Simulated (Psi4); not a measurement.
The Psi4 input:
```
memory 2 GB

molecule {
0 6
C     0.03831317    0.37748676   -0.00198934
C     1.23935301   -0.08688495   -0.03729312
F    -1.07331666   -0.38169762    0.03330233
H    -0.24782299    1.43729641    0.00433304
H     2.24167587    0.25437132   -0.06835927
}

set {
  basis aug-cc-pvdz
  reference uks
}

energy('cam-b3lyp')
print_variables()
```

Task: Give the number of basis functions at the level CAM-B3LYP/aug-cc-pVDZ (Psi4 1.11).

Result: 87

Task: Give the nuclear repulsion energy at the level CAM-B3LYP/aug-cc-pVDZ.

Result: 61.0652 Eh

Task: Predict the <S^2> from CAM-B3LYP/aug-cc-pVDZ.

Result: 8.759

Task: What is the computed dipole moment (CAM-B3LYP/aug-cc-pVDZ)?

Result: 3.16 D

These values belong to the state on which the SCF converged, which isn't shown to be the lowest.
